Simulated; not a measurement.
How the smallest direct gap on the k points sampled of hematite (α-Fe2O3) moves with the method

No measured gap is given here.

```tsv
level (code)	value (eV)
LDA	0.37
BLYP	0.50
PBE	0.59
PBEsol	0.54
RPBE	0.68
r²SCAN	1.55
B3LYP (VWN-RPA form)	3.40
HSE06	3.50
PBE0	4.26
```

Computed values are for a static lattice. Spin-polarised runs: LDA (opposed moments), BLYP (opposed moments), PBE (opposed moments), PBEsol (opposed moments), RPBE (opposed moments), r²SCAN (opposed moments), B3LYP (VWN-RPA form) (opposed moments), HSE06 (opposed moments), PBE0 (opposed moments). Values are at the measured cell (atoms relaxed with PBEsol). Cutoffs and k meshes differ between the levels. The program's density-functional and Hartree–Fock values are scalar-relativistic unless marked +SOC, with PAW data made under PBE.

The program is a code for electronic structure.
